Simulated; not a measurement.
in.yaml

```yaml
crystal:
  periodic: [false, false, false]
  atoms:
    - {symbol: Sn, position_ang: [0.000000, 0.000000, 0.000000]}
    - {symbol: H, position_ang: [0.000000, 0.000000, -1.715031]}
    - {symbol: H, position_ang: [0.000000, 0.000000, 1.715031]}
basis:
  gaussian: {orbitals: def2-SVP}
magnetization: {spin_polarized: true, initial_magnetization: 6}
correlation: {method: mp2, electrons: all}
```

```sh
$ dft run in.yaml --threads 1 --pin off --events-out ev --progress --plain --max-ram 2393MiB
```

Task: What does the program do with this input?

Result: Converged. The settings were drawn as a stress test.
```
444 factors; integrals over basis functions are off by at most 4.8e-4 eV
mean field evaluation 1: about -5818.2910 eV, gradient 7.7e0 eV
mean field evaluation 2: about -5818.3201 eV, gradient 7.7e0 eV
mean field evaluation 4: about -5819.0242 eV, gradient 6.8e-1 eV
mean field evaluation 8: about -5819.0364 eV, gradient 2.1e-2 eV
mean field evaluation 16: about -5818.2850 eV, gradient 1.1e-4 eV
mean field evaluation 32: about -5818.2984 eV, gradient 6.2e-2 eV
a density is far from that of the atoms, so the factors are made again for it
458 factors; integrals over basis functions are off by at most 4.8e-4 eV
mean field evaluation 64: about -5818.2850 eV, gradient 8.5e-4 eV
mean field -5819.03655240 eV, -213.8456490161 hartree, gradient 2.4e-6 eV, S^2 12.004481; 7 other end points of the search recorded, 0 dependent functions left out
reference -5819.03655240 eV, -213.8456490161 hartree; 15, 9 occupied and 21, 27 virtual orbitals, 458 factors
second order -1.48861972 eV of doubles, -0.00000000 eV of singles
Total energy: -5820.52517212 eV, -213.9003547818 hartree
```

Run time: the MP2/def2-SVP run behind this (3 atoms in its input) took 0.78 s of wall time on one thread of Arm Neoverse V2. The host was shared, and the program was a development build.
